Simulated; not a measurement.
LuBrO:
```
CELL_PARAMETERS angstrom
      3.75757     0.00000     0.00000
      0.00000     3.75757     0.00000
      0.00000     0.00000     8.29155
ATOMIC_POSITIONS crystal
  Lu 0.00000 0.50000 0.36529
  Lu 0.50000 0.00000 0.63471
  Br 0.50000 0.00000 0.16734
  Br 0.00000 0.50000 0.83266
  O  0.00000 0.00000 0.50000
  O  0.50000 0.50000 0.50000
```

Plane-wave PAW PBE+D3(BJ) gives a gap of 4.18 eV without spin–orbit coupling, maximum at Γ, minimum on the Γ–Z line, 19 % of the way from Γ.

Problem. What happens when spin–orbit coupling is switched on?

Solution. The gap falls by 0.13 eV, to 4.05 eV; maximum at Γ, minimum on the Γ–Z line, 19 % of the way from Γ.

Problem. Give the electron effective mass with spin–orbit coupling.

Solution. 0.36, 0.36, 0.86 mₑ (principal values).

Problem. Give the hole effective mass with spin–orbit coupling.

Solution. 0.43, 1.3, 1.3 mₑ (principal values).

Space group P4/nmm. A phase with this formula and space group has been measured at room temperature (as given in COD 2214421: Acta Crystallographica Section E 63, i156 (2007)). The cell was relaxed with PBE+D3(BJ) under the symmetry of its start; of distortions, only those at the zone centre were tested.

Potentials: the later of the program's two PAW sets.
